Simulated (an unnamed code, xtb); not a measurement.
Ranking isomers of CHO2S+

4 gas-phase structures of CHO2S+, found in a search over its isomers (lower ones may exist). Each was relaxed with GFN2-xTB:

A. `OC1=[S+]O1`, a singlet
B. a singlet given by its coordinates
C. `O=C=[S+]O`, a singlet
D. `[CH+]1OSO1`, a singlet

B (Å):

```xyz
5

C     0.2443    1.7051   -0.0388
O     0.1904    0.5376    0.1431
O     0.3896    2.8054   -0.2121
S    -0.9942   -0.7884    0.3621
H    -0.0017   -1.6957    0.4815
```

Close contacts (Å): C1–O2 1.18, C1–O3 1.12, O2–S4 1.79, S4–H5 1.35.

**Question.** Which do you expect lowest at r2SCAN-D4/def2-SVP, and how would the others follow?

**Answer.** Calculated order at r2SCAN-D4/def2-SVP: B (0.0), C (0.1), A (43.8), D (98.6) kJ/mol. Less than 1 kcal/mol parts B and C, so the order within that pair means little. CCSD(T)/def2-TZVPP after further relaxation puts C lowest instead.

Energies above the lowest of each column, in kJ/mol; the last columns are at B3LYP-D3(BJ)/def2-SVP geometries and were run for some of them only (a dash: not run or not comparable):

```json
{"structure": "B", "GFN2-xTB": "0.0", "HF/STO-3G": "18.0", "r2SCAN-D4/def2-SVP": "0.0", "B3LYP-D3(BJ)/def2-SVP": "0.0", "CCSD(T)/def2-TZVPP": "42.6"}
{"structure": "C", "GFN2-xTB": "51.7", "HF/STO-3G": "26.1", "r2SCAN-D4/def2-SVP": "0.1", "B3LYP-D3(BJ)/def2-SVP": "5.9", "CCSD(T)/def2-TZVPP": "0.0"}
{"structure": "A", "GFN2-xTB": "73.1", "HF/STO-3G": "78.7", "r2SCAN-D4/def2-SVP": "43.8", "B3LYP-D3(BJ)/def2-SVP": "59.4", "CCSD(T)/def2-TZVPP": "81.6"}
{"structure": "D", "GFN2-xTB": "61.3", "HF/STO-3G": "0.0", "r2SCAN-D4/def2-SVP": "98.6", "B3LYP-D3(BJ)/def2-SVP": "–", "CCSD(T)/def2-TZVPP": "–"}
```

CCSD(T)/def2-TZVPP puts C lowest of those it was run on; GFN2-xTB picks B, HF/STO-3G picks D, B3LYP-D3(BJ)/def2-SVP picks B. CCSD(T)/def2-TZVPP orders those it was run on as C (0.0), B (42.6), A (81.6) kJ/mol. Flexible structures stand in one conformer each, not always the lowest. Frequencies (B3LYP-D3(BJ)/def2-SVP) were run for A, B, C alone. Large T1 diagnostics make some coupled-cluster values less sure.

Over these structures GFN2-xTB departs from r2SCAN-D4/def2-SVP by 29.6 kJ/mol on average once a common shift is removed. The r2SCAN-D4/def2-SVP energy: about 2.4 s on a shared host (unnamed code).

Hardware used for the timed runs behind this: one thread of Intel Xeon at 2.5 GHz (Skylake/Cascade Lake). The machines were shared with other jobs. The unnamed code was a development build.
